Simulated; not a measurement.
The inner images of a band of C3H5Cl2N (11 atoms, charge 0, multiplicity 1) are given out of order.

Level of theory: RKS PBE/STO-3G.

First end point:

```xyz
11
Properties=species:S:1:pos:R:3
C 0.744 -1.855 -0.061
N -0.382 -0.819 -0.045
C 0.080 0.421 0.020
C -0.962 1.547 0.046
Cl -0.731 2.658 -1.426
Cl -0.815 2.509 1.629
H 0.627 -2.460 -0.985
H 1.766 -1.419 -0.025
H 0.592 -2.527 0.810
H 1.149 0.743 0.060
H -2.003 1.144 -0.002
```

Last end point:

```xyz
11
Properties=species:S:1:pos:R:3
C -0.077 -1.681 -0.049
N 1.052 -0.773 -0.570
C 0.854 0.526 -0.398
C -0.343 1.260 0.250
Cl -1.154 2.360 -1.011
Cl 0.249 2.234 1.718
H 0.223 -2.726 -0.264
H -0.215 -1.569 1.047
H -1.037 -1.474 -0.568
H 1.653 1.208 -0.765
H -1.139 0.578 0.628
```

Q: Put them in order from the first end to the last, with their energies above the first end.
A.
```xyz
11
Properties=species:S:1:pos:R:3
C 0.373 -1.772 -0.161
N 0.911 -0.508 -0.820
C 0.447 0.692 -0.520
C -0.628 1.256 0.452
Cl -1.853 2.251 -0.532
Cl 0.240 2.347 1.689
H 0.379 -2.545 -0.959
H 1.118 -2.088 0.603
H -0.637 -1.732 0.301
H 0.933 1.524 -1.077
H -1.218 0.517 1.044
```
B.
```xyz
11
Properties=species:S:1:pos:R:3
C 0.463 -1.904 -0.145
N 0.822 -0.527 -0.631
C 0.366 0.681 -0.418
C -0.740 1.403 0.431
Cl -1.815 2.399 -0.719
Cl 0.117 2.545 1.631
H 0.697 -2.547 -1.025
H 1.207 -2.168 0.641
H -0.560 -2.153 0.216
H 0.931 1.452 -0.996
H -1.422 0.761 1.035
```
C.
```xyz
11
Properties=species:S:1:pos:R:3
C 0.737 -1.860 -0.056
N -0.390 -0.824 0.077
C 0.076 0.416 0.009
C -0.957 1.547 0.109
Cl -1.063 2.455 -1.511
Cl -0.489 2.703 1.483
H 0.910 -2.054 -1.136
H 1.690 -1.533 0.412
H 0.392 -2.801 0.418
H 1.137 0.738 -0.115
H -1.978 1.155 0.332
```
D.
```xyz
11
Properties=species:S:1:pos:R:3
C 0.287 -1.666 -0.166
N 0.861 -0.508 -0.991
C 0.460 0.708 -0.648
C -0.508 1.159 0.471
Cl -1.883 2.171 -0.259
Cl 0.444 2.127 1.743
H 0.360 -2.577 -0.795
H 0.923 -1.812 0.733
H -0.769 -1.531 0.149
H 0.881 1.554 -1.236
H -0.992 0.319 1.021
```
E.
```xyz
11
Properties=species:S:1:pos:R:3
C 0.731 -1.857 -0.047
N -0.382 -0.844 0.297
C 0.002 0.373 -0.069
C -0.935 1.560 0.181
Cl -1.252 2.419 -1.437
Cl -0.145 2.723 1.398
H 1.196 -1.642 -1.032
H 1.515 -1.811 0.739
H 0.295 -2.877 -0.054
H 0.968 0.639 -0.557
H -1.926 1.261 0.602
```
F.
```xyz
11
Properties=species:S:1:pos:R:3
C 0.664 -1.916 -0.087
N -0.106 -0.644 0.179
C 0.233 0.557 -0.237
C -0.840 1.570 0.243
Cl -1.604 2.488 -1.178
Cl -0.171 2.739 1.522
H 1.263 -1.991 -1.021
H 1.315 -2.107 0.794
H -0.122 -2.702 -0.092
H 1.087 0.966 -0.838
H -1.654 0.984 0.736
```
G.
```xyz
11
Properties=species:S:1:pos:R:3
C 0.560 -1.978 -0.122
N 0.455 -0.551 -0.238
C 0.362 0.697 -0.360
C -0.804 1.525 0.338
Cl -1.763 2.481 -0.935
Cl -0.092 2.659 1.632
H 1.000 -2.447 -1.039
H 1.245 -2.195 0.731
H -0.422 -2.473 0.094
H 1.056 1.367 -0.944
H -1.531 0.857 0.862
```

A: C (+1.0 kcal/mol), E (+1.5 kcal/mol), F (+7.2 kcal/mol), G (+33.1 kcal/mol), B (+15.5 kcal/mol), A (+5.7 kcal/mol), D (+3.5 kcal/mol).

Run time: 3.8 min on 1 thread of Arm Neoverse V2, on a shared host, peak memory 0.1 GiB.
